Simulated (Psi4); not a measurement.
# CH5Al (AlH2Me): UHCTH/407/cc-pVQZ (density fitting), part 2 of 2

Psi4 1.11. Earlier steps stand in the parts before.

### Step 3. The doublet anion at the same level

input.dat reads:

```
memory 1600 MB

molecule m {
  -1 2
  Al
  H 1 r2
  H 1 r3 2 a3
  C 1 r4 2 a4 3 d4
  H 4 r5 1 a5 2 d5
  H 4 r6 5 a6 1 d6
  H 4 r7 5 a7 6 d7

  r2 = 1.551489
  r3 = 1.551494
  a3 = 112.53018
  r4 = 1.984538
  a4 = 123.75085
  d4 = -179.50304
  r5 = 1.097197
  a5 = 113.23503
  d5 = -85.71209
  r6 = 1.097862
  a6 = 106.09659
  d6 = 123.4517
  r7 = 1.098086
  a7 = 105.94103
  d7 = 113.2066
}

set basis cc-pVQZ
set reference uks
set scf_type df

result, w = energy("hcth407", return_wfn=True)
oeprop(w, "QUADRUPOLE", "MULTIPOLE(3)", "LOWDIN_CHARGES", "MBIS_CHARGES")
print_variables()
```

Command:

```
$ psi4 -n 1 input.dat output.dat
```

output.dat:

```text
Psi4 1.11 release

   => Loading Basis Set <=

    Name: CC-PVQZ
    Role: ORBITAL
    Keyword: BASIS

         ---------------------------------------------------------
                                   SCF
                              UKS Reference
                        1 Threads,   1525 MiB Core
         ---------------------------------------------------------

  ==> Geometry <==

    Molecular point group: c1
    Full point group: C1

    Geometry (in Angstrom), charge = -1, multiplicity = 2:

       Center              X                  Y                   Z               Mass
    ------------   -----------------  -----------------  -----------------  -----------------
         AL           0.005254845568     0.554334896772     0.370395537067    26.981538530000
         H            0.005254845568     0.554334896772     1.921884537067     1.007825032230
         H            0.005254845568     1.987415507238    -0.224090455992     1.007825032230
         C           -0.009056973990    -1.095669720040    -0.732179181382    12.000000000000
         H            0.992806442270    -1.506152433268    -0.909984957747     1.007825032230
         H           -0.449475139466    -0.927501682492    -1.723669131765     1.007825032230
         H           -0.586684125641    -1.902824219648    -0.262454420662     1.007825032230

  Running in c1 symmetry.

  Rotational constants: A =      2.60789  B =      0.34959  C =      0.32671 [cm^-1]
  Rotational constants: A =  78182.66970  B =  10480.45602  C =   9794.57903 [MHz]
  Nuclear repulsion =   50.267348425548739

  Charge       = -1
  Multiplicity = 2
  Electrons    = 25
  Nalpha       = 13
  Nbeta        = 12

  ==> Algorithm <==

  SCF Algorithm Type is DF.
  DIIS enabled.
  MOM disabled.
  Fractional occupation disabled.
  Guess Type is SAD.
  Energy threshold   = 1.00e-06
  Density threshold  = 1.00e-06
  Integral threshold = 1.00e-12

  ==> Primary Basis <==

  Basis Set: CC-PVQZ
    Blend: CC-PVQZ
    Number of shells: 82
    Number of basis functions: 264
    Number of Cartesian functions: 319
    Spherical Harmonics?: true
    Max angular momentum: 4

  ==> DFT Potential <==

   => LibXC <=

    Version 7.1.2

   => Composite Functional: HCTH407 <=

    HCTH407 GGA Exchange-Correlation Functional

    Deriv               =              1
    GGA                 =           TRUE
    Meta                =          FALSE

    Exchange Hybrid     =          FALSE
    MP2 Hybrid          =          FALSE

   => Exchange-Correlation Functionals <=

    1.0000         HCTH/407

   => LibXC Density Thresholds  <==

    XC_GGA_XC_HCTH_407:  1.00E-14

   => Molecular Quadrature <=

    Radial Scheme          =       TREUTLER
    Pruning Scheme         =           NONE
    Nuclear Scheme         =       TREUTLER

    Blocking Scheme        =         OCTREE
    BS radius alpha        =              1
    Pruning alpha          =              1
    Radial Points          =             75
    Spherical Points       =            302
    Total Points           =         153133
    Total Blocks           =           1208
    Max Points             =            256
    Max Functions          =            263
    Weights Tolerance      =       1.00E-15

   => Loading Basis Set <=

    Name: (CC-PVQZ AUX)
    Role: JKFIT
    Keyword: DF_BASIS_SCF

  ==> Integral Setup <==

  DFHelper Memory: AOs need 0.272 GiB; user supplied 0.272 GiB.
  SCF_SUBTYPE=INCORE selected. In-core MEM_DF algorithm will be used.
  Using in-core AOs.

  ==> MemDFJK: Density-Fitted J/K Matrices <==

    J tasked:                   Yes
    K tasked:                    No
    wK tasked:                   No
    Memory [MiB]:               278
    Algorithm:                 Core
    Schwarz Cutoff:           1E-12
    Mask sparsity (%):       4.4393
    Fitting Condition:        1E-10

   => Auxiliary Basis Set <=

  Basis Set: (CC-PVQZ AUX)
    Blend: CC-PVQZ-JKFIT
    Number of shells: 133
    Number of basis functions: 509
    Number of Cartesian functions: 663
    Spherical Harmonics?: true
    Max angular momentum: 5

  Cached 50.0% of DFT collocation blocks in 0.432 [GiB].

  Minimum eigenvalue in the overlap matrix is 6.8031953990E-05.
  Reciprocal condition number of the overlap matrix is 7.9930257565E-06.
    Using symmetric orthogonalization.

  ==> Pre-Iterations <==

  SCF Guess: Superposition of Atomic Densities via on-the-fly atomic UHF (no occupation information).

   -------------------------
    Irrep   Nso     Nmo
   -------------------------
     A        264     264
   -------------------------
    Total     264     264
   -------------------------

  ==> Iterations <==

                           Total Energy        Delta E     RMS |[F,P]|

   @DF-UKS iter SAD:  -282.93696462351437   -2.82937e+02   0.00000e+00
   @DF-UKS iter   1:  -283.05220639165447   -1.15242e-01   3.62975e-03 DIIS/ADIIS
   @DF-UKS iter   2:  -281.57530081650845    1.47691e+00   5.42514e-03 DIIS/ADIIS
   @DF-UKS iter   3:  -283.53171546699230   -1.95641e+00   9.29926e-04 DIIS/ADIIS
   @DF-UKS iter   4:  -283.57829722161262   -4.65818e-02   3.47903e-04 DIIS/ADIIS
   @DF-UKS iter   5:  -283.58607766868590   -7.78045e-03   1.54601e-04 DIIS/ADIIS
   @DF-UKS iter   6:  -283.58777036207505   -1.69269e-03   4.48972e-05 DIIS
   @DF-UKS iter   7:  -283.58789914645246   -1.28784e-04   2.06290e-05 DIIS
   @DF-UKS iter   8:  -283.58792567869904   -2.65322e-05   7.26234e-06 DIIS
   @DF-UKS iter   9:  -283.58792882882085   -3.15012e-06   2.18418e-06 DIIS
   @DF-UKS iter  10:  -283.58792905947513   -2.30654e-07   1.31240e-06 DIIS
   @DF-UKS iter  11:  -283.58792917784268   -1.18368e-07   3.61567e-07 DIIS
  Energy and wave function converged.

  ==> Post-Iterations <==

   Electrons on quadrature grid:
      Nalpha   =   13.0000111301 ; deviation = 1.113e-05
      Nbeta    =   11.9999937226 ; deviation = -6.277e-06
      Ntotal   =   25.0000048527 ; deviation = 4.853e-06

   @Spin Contamination Metric:   8.694779560E-03
   @S^2 Expected:                7.500000000E-01
   @S^2 Observed:                7.586947796E-01
   @S   Expected:                5.000000000E-01
   @S   Observed:                5.000000000E-01

    Orbital Energies [Eh]
    ---------------------

    Alpha Occupied:

       1A    -55.106803     2A     -9.697448     3A     -3.739531
       4A     -2.345410     5A     -2.340362     6A     -2.339256
       7A     -0.448231     8A     -0.184558     9A     -0.182663
      10A     -0.168937    11A     -0.071028    12A     -0.062709
      13A      0.082013

    Alpha Virtual:

      14A      0.127180    15A      0.163936    16A      0.167650
      17A      0.190117    18A      0.200651    19A      0.214308
      20A      0.221133    21A      0.248154    22A      0.252519
[... 80 lines of this table left out ...]
     263A     12.923074   264A     25.407279

    Beta Occupied:

       1A    -55.105476     2A     -9.697663     3A     -3.738771
       4A     -2.343234     5A     -2.339438     6A     -2.338342
       7A     -0.447643     8A     -0.184387     9A     -0.180843
      10A     -0.154889    11A     -0.069378    12A     -0.060219

    Beta Virtual:

      13A      0.046264    14A      0.083566    15A      0.116769
      16A      0.125439    17A      0.183024    18A      0.193154
      19A      0.201905    20A      0.221680    21A      0.244289
[... 80 lines of this table left out ...]
     262A     12.504808   263A     12.926224   264A     25.407148

    Final Occupation by Irrep:
              A
    DOCC [    12 ]
    SOCC [     1 ]
    NA   [    13 ]
    NB   [    12 ]

  @DF-UKS Final Energy:  -283.58792917784268

   => Energetics <=

    Nuclear Repulsion Energy =             50.2673484255487395
    One-Electron Energy =                -496.1578826050958924
    Two-Electron Energy =                 188.4651065988862229
    DFT Exchange-Correlation Energy =     -26.1625015971817483
    Empirical Dispersion Energy =           0.0000000000000000
    VV10 Nonlocal Energy =                  0.0000000000000000
    Total Energy =                       -283.5879291778426818

  UHF NO Occupations:
  HONO-2 :   11  A 1.9991522
  HONO-1 :   12  A 1.9973161
  HONO-0 :   13  A 1.0000000
  LUNO+0 :   14  A 0.0026839
  LUNO+1 :   15  A 0.0008478
  LUNO+2 :   16  A 0.0004965
  LUNO+3 :   17  A 0.0003099

Computation Completed

Properties will be evaluated at   0.000000,   0.000000,   0.000000 [a0]

Properties computed using the SCF density matrix

 Multipole Moments:

 ------------------------------------------------------------------------------------
     Multipole            Electronic (a.u.)      Nuclear  (a.u.)        Total (a.u.)
 ------------------------------------------------------------------------------------

 L = 1.  Multiply by 2.5417464519 to convert [e a0] to [Debye]
 Dipole X            :          0.0656511           -0.0356629            0.0299882
 Dipole Y            :          0.9049741           -2.1966037           -1.2916296
 Dipole Z            :          0.6148841           -1.4668952           -0.8520111
 Magnitude           :                                                    1.5476205

 ------------------------------------------------------------------------------------

	total time  =         23 seconds =       0.38 minutes

Properties will be evaluated at   0.000000,   0.000000,   0.000000 [a0]
OEProp: No title given, name of density matrix used for the following properties is 'SCF alpha density'

 Multipole Moments:

 ------------------------------------------------------------------------------------
     Multipole            Electronic (a.u.)      Nuclear  (a.u.)        Total (a.u.)
 ------------------------------------------------------------------------------------

 L = 1.  Multiply by 2.5417464519 to convert [e a0] to [Debye]
 Dipole X            :          0.0656511           -0.0356629            0.0299882
 Dipole Y            :          0.9049741           -2.1966037           -1.2916296
 Dipole Z            :          0.6148841           -1.4668952           -0.8520111
 Magnitude           :                                                    1.5476205

 L = 2.  Multiply by 1.3450342976 to convert [e a0^2] to [Debye ang]
 Quadrupole XX       :        -32.0161743            5.4737181          -26.5424563
 Quadrupole XY       :         -0.5581288            0.5309937           -0.0271352
 Quadrupole XZ       :         -0.3748920            0.3545988           -0.0202932
[... 5 lines of this table left out ...]
 Traceless ZZ        :         -0.9865772            1.7696518            0.7830745

 L = 3.  Multiply by 0.7117614979 to convert [e a0^3] to [Debye ang^2]
 Octupole XXX        :         -3.2744938            4.6282085            1.3537147
 Octupole XXY        :          1.3220146          -15.7044627          -14.3824481
 Octupole XXZ        :         -0.2859603           -9.0136567           -9.2996170
[... 6 lines of this table left out ...]
 Octupole ZZZ        :        -21.2913693           -3.3718832          -24.6632526

 ------------------------------------------------------------------------------------

 Multipole Moments:

 ------------------------------------------------------------------------------------
     Multipole            Electronic (a.u.)      Nuclear  (a.u.)        Total (a.u.)
 ------------------------------------------------------------------------------------

 L = 1.  Multiply by 2.5417464519 to convert [e a0] to [Debye]
 Dipole X            :          0.0656511           -0.0356629            0.0299882
 Dipole Y            :          0.9049741           -2.1966037           -1.2916296
 Dipole Z            :          0.6148841           -1.4668952           -0.8520111
 Magnitude           :                                                    1.5476205

 L = 2.  Multiply by 1.3450342976 to convert [e a0^2] to [Debye ang]
 Quadrupole XX       :        -32.0161743            5.4737181          -26.5424563
 Quadrupole XY       :         -0.5581288            0.5309937           -0.0271352
 Quadrupole XZ       :         -0.3748920            0.3545988           -0.0202932
[... 5 lines of this table left out ...]
 Traceless ZZ        :         -0.9865772            1.7696518            0.7830745

 ------------------------------------------------------------------------------------
  Lowdin Charges: (a.u.)
   Center  Symbol    Alpha    Beta     Spin     Total
       1    AL     7.23019  6.36098  0.86921 -0.59116
       2     H     0.59450  0.56478  0.02972 -0.15927
       3     H     0.59455  0.56470  0.02985 -0.15924
       4     C     2.90082  2.84685  0.05397  0.25233
       5     H     0.56477  0.55266  0.01211 -0.11743
       6     H     0.55704  0.55533  0.00171 -0.11237
       7     H     0.55814  0.55470  0.00344 -0.11284

  Total alpha = 13.00000, Total beta = 12.00000, Total charge = -1.00000
  ==> Computing MBIS Charges <==

  Electron Count from Grid (Expected Number): 25.00001 (25.00000)
  Difference:  0.00001

  MBIS Charges: (a.u.)
   Center  Symbol  Z      Pop.       Charge
      1      AL   13   13.092742   -0.092742
      2       H    1    1.301040   -0.301040
      3       H    1    1.301469   -0.301469
      4       C    6    6.857851   -0.857851
      5       H    1    0.821007    0.178993
      6       H    1    0.812191    0.187809
      7       H    1    0.813709    0.186291

  MBIS Dipoles: [e a0]
   Center  Symbol  Z        X           Y           Z
      1      AL   13    0.039521   -0.152768   -0.091794
      2       H    1   -0.000867    0.014318    0.110227
      3       H    1   -0.000877    0.107700   -0.029266
      4       C    6    0.012642    0.004734    0.006057
      5       H    1    0.037506    0.000951    0.004439
      6       H    1   -0.015223    0.023471   -0.025299
      7       H    1   -0.020222   -0.013029    0.029148

  MBIS Quadrupoles: [e a0^2]
   Center  Symbol  Z      XX        XY        XZ        YY        YZ        ZZ
      1      AL   13   -17.9434   -0.0505   -0.0361   -13.7303   -0.1182   -13.6696
      2       H    1   -1.2331    0.0011   -0.0007   -1.0762    0.0099   -1.1302
      3       H    1   -1.2360   -0.0002    0.0013   -1.1167    0.0258   -1.0928
      4       C    6   -5.9694    0.0019    0.0011   -6.2506   -0.3210   -5.9810
      5       H    1   -0.4706    0.0091    0.0044   -0.4751   -0.0155   -0.4594
      6       H    1   -0.4459    0.0005   -0.0084   -0.4529   -0.0116   -0.4716
      7       H    1   -0.4503   -0.0094    0.0042   -0.4778   -0.0035   -0.4486

  MBIS Octupoles: [e a0^3]
   Center  Symbol  Z      XXX       XXY       XXZ       XYY       XYZ       XZZ       YYY       YYZ       YZZ       ZZZ
      1      AL   13    0.7677   -2.6660   -1.7171    0.3146    0.0056    0.3112    0.1875    3.3561    0.8824   -2.3475
      2       H    1   -0.0009    0.0054    0.0771    0.0001    0.0004    0.0003    0.0271    0.0626    0.0015    0.1580
      3       H    1   -0.0008    0.0744   -0.0243    0.0006    0.0002   -0.0001    0.1551   -0.0094    0.0631   -0.0477
      4       C    6   -0.1919    0.1766    0.0301    0.1336   -0.1783    0.2832    0.4982   -0.1835    0.0483    0.6885
      5       H    1    0.0235    0.0162    0.0105    0.0082   -0.0059    0.0128    0.0414    0.0004    0.0106    0.0420
      6       H    1   -0.0125    0.0271    0.0038    0.0008   -0.0020    0.0000    0.0682   -0.0067    0.0199    0.0127
      7       H    1   -0.0161    0.0147    0.0207   -0.0021   -0.0007    0.0013    0.0306    0.0110    0.0076    0.0678

  MBIS Radial Moments:
   Center  Symbol  Z      [a0^2]      [a0^3]      [a0^4]
      1      AL   13   45.343257   209.567124   1191.644847
      2       H    1    3.439586    7.999830   22.384844
      3       H    1    3.445438    8.021227   22.468772
      4       C    6   18.200951   48.081098   154.335406
      5       H    1    1.405011    2.642919    5.982177
      6       H    1    1.370465    2.552584    5.714532
      7       H    1    1.376707    2.568895    5.762763

  MBIS Valence Widths: [a0]
   Center  Symbol  Z     Width
      1      AL   13    1.017410
      2       H    1    0.472274
      3       H    1    0.472547
      4       C    6    0.543634
      5       H    1    0.379277
      6       H    1    0.377014
      7       H    1    0.377451

  MBIS Valence Charges: (a.u.)
   Center  Symbol  Z     Charge
      1      AL   13   -3.419900
      2       H    1   -1.301040
      3       H    1   -1.301469
      4       C    6   -5.200812
      5       H    1   -0.821007
      6       H    1   -0.812191
      7       H    1   -0.813709

  Variable Map:
  ----------------------------------------------------------------------------
  "CURRENT ENERGY"              =>    -283.587929177843
  "CURRENT REFERENCE ENERGY"    =>    -283.587929177843
  "DD SOLVATION ENERGY"         =>       0.000000000000
  "DFT FUNCTIONAL TOTAL ENERGY" =>    -283.587929177843
  "DFT TOTAL ENERGY"            =>    -283.587929177843
  "DFT VV10 ENERGY"             =>       0.000000000000
  "DFT XC ENERGY"               =>     -26.162501597182
  "GRID ELECTRONS ALPHA"        =>      13.000011130139
  "GRID ELECTRONS BETA"         =>      11.999993722552
  "GRID ELECTRONS TOTAL"        =>      25.000004852692
  "NUCLEAR REPULSION ENERGY"    =>      50.267348425549
  "ONE-ELECTRON ENERGY"         =>    -496.157882605096
  "PCM POLARIZATION ENERGY"     =>       0.000000000000
  "PE ENERGY"                   =>       0.000000000000
  "SCF ITERATION ENERGY"        =>    -283.587929177843
  "SCF ITERATIONS"              =>      11.000000000000
  "SCF TOTAL ENERGY"            =>    -283.587929177843
  "TWO-ELECTRON ENERGY"         =>     188.465106598886
  "XC GRID RADIAL POINTS"       =>      75.000000000000
  "XC GRID SPHERICAL POINTS"    =>     302.000000000000
  "XC GRID TOTAL POINTS"        =>  153133.000000000000

  Array Variable Map:
  ----------------------------------------------------------------------------
  "CURRENT DIPOLE"              =>       0.029988218835 ... -0.852011126036 1 by 3
  "DIPOLE"                      =>       0.029988218835 ... -0.852011126036 1 by 3
  "OCTUPOLE"                    =>       1.353714741953 ... -24.663252555114 1 by 10
  "QUADRUPOLE"                  =>     -26.542456280267 ... -25.596867927376 1 by 6
  "SCF DIPOLE"                  =>       0.029988218835 ... -0.852011126036 1 by 3
  "SCF TOTAL ENERGIES"          =>    -282.936964623514 ... -283.587929177843 1 by 12

    Psi4 run time: 0:00:29.35
```

Wall time 30 s (1 thread of Intel Xeon 6975P-C (Granite Rapids), shared host); peak memory 1 GiB.

Atomic charges (e):

```
atom  Löwdin    MBIS
 Al1  -0.591  -0.093
  H2  -0.159  -0.301
  H3  -0.159  -0.301
  C4  +0.252  -0.858
  H5  -0.117  +0.179
  H6  -0.112  +0.188
  H7  -0.113  +0.186
```

### Step 4. Results

The summary covers parts 1 to 2.

Level: UHCTH/407/cc-pVQZ (density fitting).

| quantity | value |
| --- | --- |
| singlet CH5Al: total energy | -283.59001 Eh |
| singlet CH5Al: dipole moment | 0.85 D |
| singlet CH5Al: HOMO energy | -7.08 eV |
| singlet CH5Al: LUMO energy | -2.14 eV |
| singlet CH5Al: HOMO–LUMO gap | 4.94 eV |
| doublet anion: total energy | -283.58793 Eh |
| doublet anion: HOMO energy (highest over α and β) | 2.23 eV |
| doublet anion: ⟨S²⟩ | 0.759 |
| vertical electron affinity (to the doublet anion) | -0.057 eV |

The anion lies 0.06 eV (5.5 kJ/mol) above the neutral: the electron isn't bound at this level, and such a value depends on the basis. Without diffuse functions anions come out too high. The HOMO (doublet anion) lies at positive energy, 2.23 eV, as semi-local functionals often give for anions; only total energies tell whether the electron is bound.
